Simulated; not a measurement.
# AlH3O2: molecular dynamics

Purpose: to follow the molecule's vibrations and see whether its bonds hold. The start is relaxed first. Runs: 150 steps of 0.25 fs under a Nosé-Hoover thermostat, set from 1000 K to 10 K by a schedule; 150 steps of 0.25 fs under a Nosé-Hoover thermostat at 700 K.

Method: RKS LDA/STO-3G.

## 1. Starting point

Bond lengths: Al1–H2 1.560 Å, Al1–O3 1.780 Å, O3–H4 1.010 Å, Al1–O5 1.780 Å, O5–H6 1.010 Å. Angles: H2–Al1–O3 120.0°, H2–Al1–O5 120.0°, O3–Al1–O5 120.0°, Al1–O3–H4 109.5°, Al1–O5–H6 109.5°.

Structure file:

```xyz
6

Al    0.0000    0.0000    0.0000
H     0.0000    0.0000    1.5600
O     1.5415    0.0000   -0.8900
H     1.8414   -0.9519   -1.0449
O    -1.5415    0.0000   -0.8900
H    -2.0512   -0.8467   -0.6815
```

## 2. Relaxing the start

input.yaml reads:

```yaml
crystal:
  periodic: [false, false, false]
  atoms:
    - { symbol: Al, position_ang: [0.0, 0.0, 0.0] }
    - { symbol: H, position_ang: [0.0, 0.0, 1.56] }
    - { symbol: O, position_ang: [1.5415, 0.0, -0.89] }
    - { symbol: H, position_ang: [1.8414, -0.9519, -1.0449] }
    - { symbol: O, position_ang: [-1.5415, 0.0, -0.89] }
    - { symbol: H, position_ang: [-2.0512, -0.8467, -0.6815] }
basis:
  gaussian: { orbitals: STO-3G }
hamiltonian:
  xc: lda
relax:
  f_tol: 0.02
  max_steps: 40
output:
  orbitals: {}
```

Run with:

```
$ dft run input.yaml --threads 1 --pin off --max-ram 2048MiB --backend cpu --events-out ev --progress --plain --runs-dir out
```

Standard output (excerpt; [...] marks lines left out):

```text
Warning: RAYON_NUM_THREADS=1 ignored (pool sized by the plan → 1); use --threads N
[...]
Functional definition: SPW92
[...]
293 factors; integrals over basis functions are off by at most 1.9e-5 eV
[...]
mean field -10543.07810758 eV, -387.4509740986 hartree, gradient 2.9e-5 eV, S^2 0.000000; 0 other end points of the search recorded, 0 dependent functions left out
[...]
reference -10543.07812481 eV, -387.4509747316 hartree; 16, 16 occupied and 6, 6 virtual orbitals, 293 factors
relax step   1: F+E_penalty+E_count = -10543.07810758 eV  Δ(F+E_penalty+E_count) = +0.000e0 eV  max|allowed force component| = 2.187e0 eV/Å  Δτ_max = 0.0000 Å  (23 SCF iters, accepted)
[...]
relax step   3: F+E_penalty+E_count = -10543.43814185 eV  Δ(F+E_penalty+E_count) = -3.541e-2 eV  max|allowed force component| = 2.662e0 eV/Å  Δτ_max = 0.1944 Å  (31 SCF iters, accepted)
[...]
relax step   5: F+E_penalty+E_count = -10544.01353440 eV  Δ(F+E_penalty+E_count) = -2.420e-1 eV  max|allowed force component| = 7.530e-1 eV/Å  Δτ_max = 0.2000 Å  (30 SCF iters, accepted)
[...]
relax step   7: F+E_penalty+E_count = -10544.14734514 eV  Δ(F+E_penalty+E_count) = -1.154e-2 eV  max|allowed force component| = 6.833e-2 eV/Å  Δτ_max = 0.0598 Å  (24 SCF iters, accepted)
[...]
relax step   9: F+E_penalty+E_count = -10544.14796529 eV  Δ(F+E_penalty+E_count) = -1.462e-4 eV  max|allowed force component| = 5.148e-2 eV/Å  Δτ_max = 0.0085 Å  (21 SCF iters, accepted)
[...]
relax step  10: F+E_penalty+E_count = -10544.14807299 eV  Δ(F+E_penalty+E_count) = -1.077e-4 eV  max|allowed force component| = 3.509e-3 eV/Å  Δτ_max = 0.0046 Å  (21 SCF iters, accepted)
294 factors; integrals over basis functions are off by at most 2.5e-5 eV
[...]
mean field -10544.14807299 eV, -387.4902946021 hartree, gradient 1.1e-5 eV, S^2 0.000000; 1 other end points of the search recorded, 0 dependent functions left out
[...]
reference -10544.14808980 eV, -387.4902952197 hartree; 16, 16 occupied and 6, 6 virtual orbitals, 294 factors
Total energy: -10544.14808980 eV, -387.4902952197 hartree
Atom 0 at     0.049551    -0.184969     0.108467 Å, force    -0.000551     0.001089    -0.000630 eV/Å
Atom 1 at    -0.183667     0.169577     1.547558 Å, force     0.002135    -0.000395    -0.000380 eV/Å
Atom 2 at     1.628384    -0.257484    -0.519427 Å, force    -0.001863     0.000255     0.003509 eV/Å
Atom 3 at     1.487836    -0.516428    -1.503518 Å, force    -0.001362    -0.000482    -0.001936 eV/Å
Atom 4 at    -1.153536    -0.545782    -1.046649 Å, force     0.002807    -0.000137    -0.000087 eV/Å
Atom 5 at    -2.038368    -0.463515    -0.532831 Å, force    -0.001165    -0.000331    -0.000477 eV/Å
Dipole moment:    -0.268736    -0.015674    -0.002051 e Å
```

Run time: 6.8 s. Hardware: 1 thread of Arm Neoverse V1, shared host; peak memory 0.093 GiB.

Step by step:

```csv
step,energy from step 1 (eV),largest force component (eV/Å)
1,0.0000,2.1865
2,-0.3246,1.6482
3,-0.3600,2.6619
4,-0.6934,1.4048
5,-0.9354,0.7530
6,-1.0577,0.2679
7,-1.0692,0.0683
8,-1.0697,0.0553
9,-1.0699,0.0515
10,-1.0700,0.0035
```

Step 1 is the start.

After: Bond lengths: Al1–H2 1.500 Å, Al1–O3 1.701 Å, O3–H4 1.027 Å, Al1–O5 1.706 Å, O5–H6 1.027 Å. Angles: H2–Al1–O3 120.6°, H2–Al1–O5 126.1°, O3–Al1–O5 113.3°, Al1–O3–H4 103.7°, Al1–O5–H6 104.6°.

## 3. Run 1

150 steps of 0.25 fs under a Nosé-Hoover thermostat, set from 1000 K to 10 K by a schedule, from the relaxed start.

input.yaml reads:

```yaml
crystal:
  periodic: [false, false, false]
  atoms:
    - { symbol: Al, position_ang: [0.049551, -0.184969, 0.108467] }
    - { symbol: H, position_ang: [-0.183667, 0.169577, 1.547558] }
    - { symbol: O, position_ang: [1.628384, -0.257484, -0.519427] }
    - { symbol: H, position_ang: [1.487836, -0.516428, -1.503518] }
    - { symbol: O, position_ang: [-1.153536, -0.545782, -1.046649] }
    - { symbol: H, position_ang: [-2.038368, -0.463515, -0.532831] }
basis:
  gaussian: { orbitals: STO-3G }
hamiltonian:
  xc: lda
md:
  timestep: 0.25
  n_steps: 150
  ensemble: nvt_nose_hoover
  temperature: 1000.0
  initial_velocities: maxwell_boltzmann
  seed: 302943
  temperature_schedule:
    - { n_steps: 37, end_temperature: 1000.0 }
    - { n_steps: 113, end_temperature: 10.0 }
```

Run with:

```
$ dft run input.yaml --threads 1 --pin off --max-ram 2048MiB --backend cpu --events-out ev --progress --plain --runs-dir out
```

Standard output (excerpt; [...] marks lines left out):

```text
Warning: RAYON_NUM_THREADS=1 ignored (pool sized by the plan → 1); use --threads N
[...]
[... 1 set-up line as earlier in the session ...]
[...]
300 factors; integrals over basis functions are off by at most 2.2e-5 eV
[...]
mean field -10544.14807788 eV, -387.4902947818 hartree, gradient 1.4e-5 eV, S^2 0.000000; 0 other end points of the search recorded, 0 dependent functions left out
[...]
reference -10544.14809468 eV, -387.4902953994 hartree; 16, 16 occupied and 6, 6 virtual orbitals, 300 factors
md step     0: t =     0.00 fs  T =  1000.0 K (target 1000.0 K)  F+E_penalty+E_count = -10544.14807788 eV  E_kin = 0.517040 eV  conserved = -10543.63103788 eV  (22 SCF iters)
[...]
md step    18: t =     4.50 fs  T =   787.1 K (target 1000.0 K)  F+E_penalty+E_count = -10544.03732278 eV  E_kin = 0.406977 eV  conserved = -10543.63052938 eV  (23 SCF iters)
[...]
md step    36: t =     9.00 fs  T =   697.2 K (target 1000.0 K)  F+E_penalty+E_count = -10543.99075090 eV  E_kin = 0.360489 eV  conserved = -10543.63102168 eV  (26 SCF iters)
[...]
md step    54: t =    13.50 fs  T =   670.4 K (target 855.4 K)  F+E_penalty+E_count = -10543.97531379 eV  E_kin = 0.346642 eV  conserved = -10543.63040528 eV  (27 SCF iters)
[...]
md step    72: t =    18.00 fs  T =   831.7 K (target 697.7 K)  F+E_penalty+E_count = -10544.05755310 eV  E_kin = 0.430040 eV  conserved = -10543.63105183 eV  (26 SCF iters)
md step    73: t =    18.25 fs  T =   855.2 K (target 689.0 K)  F+E_penalty+E_count = -10544.06954520 eV  E_kin = 0.442164 eV  conserved = -10543.63107931 eV  (26 SCF iters)
md step    74: t =    18.50 fs  T =   845.2 K (target 680.2 K)  F+E_penalty+E_count = -10544.06411907 eV  E_kin = 0.437004 eV  conserved = -10543.63097084 eV  (24 SCF iters)
```

## 4. More of the same log: dynamics from the start

Output, continued (excerpt; [...] marks lines left out):

```text
md step    75: t =    18.75 fs  T =   804.4 K (target 671.5 K)  F+E_penalty+E_count = -10544.04267549 eV  E_kin = 0.415928 eV  conserved = -10543.63075605 eV  (22 SCF iters)
[...]
md step    94: t =    23.50 fs  T =   672.2 K (target 505.0 K)  F+E_penalty+E_count = -10543.97235286 eV  E_kin = 0.347575 eV  conserved = -10543.63071627 eV  (23 SCF iters)
[...]
md step   113: t =    28.25 fs  T =   515.2 K (target 338.5 K)  F+E_penalty+E_count = -10543.88903874 eV  E_kin = 0.266391 eV  conserved = -10543.63030964 eV  (24 SCF iters)
[...]
md step   132: t =    33.00 fs  T =   553.5 K (target 172.1 K)  F+E_penalty+E_count = -10543.90792356 eV  E_kin = 0.286162 eV  conserved = -10543.63062738 eV  (25 SCF iters)
[...]
md step   149: t =    37.25 fs  T =   634.0 K (target 23.1 K)  F+E_penalty+E_count = -10543.95020997 eV  E_kin = 0.327807 eV  conserved = -10543.63061502 eV  (26 SCF iters)
[...]
md step   150: t =    37.50 fs  T =   570.4 K (target 14.4 K)  F+E_penalty+E_count = -10543.91748291 eV  E_kin = 0.294932 eV  conserved = -10543.63032428 eV  (23 SCF iters)
Total energy: -10543.91749923 eV, -387.4818211728 hartree
Atom 0 at     0.059871    -0.199333     0.021005 Å, force     0.467088    -0.181032     0.153772 eV/Å
Atom 1 at    -0.111311     0.033229     1.501058 Å, force    -0.192441     0.117384    -0.144440 eV/Å
Atom 2 at     1.739192    -0.221704    -0.425282 Å, force    -1.325697    -0.822893    -1.852556 eV/Å
Atom 3 at     1.674921    -0.598375    -1.429199 Å, force     0.309491     0.707105     1.497180 eV/Å
Atom 4 at    -1.299217    -0.549014    -1.006966 Å, force     2.260897    -0.035287    -0.726325 eV/Å
Atom 5 at    -2.020552    -0.377336    -0.343634 Å, force    -1.519338     0.214723     1.072369 eV/Å
Dipole moment:    -0.209544    -0.004921    -0.074918 e Å
```

Run time: 79 s. Hardware: 1 thread of Arm Neoverse V1, shared host; peak memory 0.073 GiB.

## 5. Frames and traces

The trajectory, every 11 steps (energies from step 0):

```csv
time (fs),T (K),potential energy change (meV/atom),conserved energy change (meV/atom)
0.0,1000,0.0,0.00
2.8,455,47.2,0.29
5.5,702,25.8,0.06
8.2,517,41.9,0.12
11.0,254,64.8,0.31
13.8,717,24.8,0.08
16.5,360,56.0,0.36
19.2,657,30.4,0.15
22.0,516,42.8,0.18
24.8,304,61.3,0.25
27.5,656,30.9,0.01
30.2,165,73.6,0.29
33.0,553,40.0,0.07
35.8,459,48.3,0.14
37.5,570,38.4,0.12
```

time (fs), T (K) and a bar:
```
      0.0       1000 ##############################
      1.8        541 #############
      3.2        536 ############
      5.0        792 ######################
      6.5        346 #####
      8.2        517 ############
      9.8        621 ################
     11.5        208 
     13.0        536 ############
     14.8        685 ##################
     16.2        337 #####
     18.0        832 ########################
     19.5        568 ##############
     21.2        350 #####
     22.8        667 #################
     24.5        391 #######
     26.0        272 ###
     27.8        634 ################
     29.2        205 
     31.0        327 #####
     32.5        600 ###############
     34.2        213 
     35.8        459 ##########
     37.5        570 ##############
```

(Part 1 of 2 ends here.)
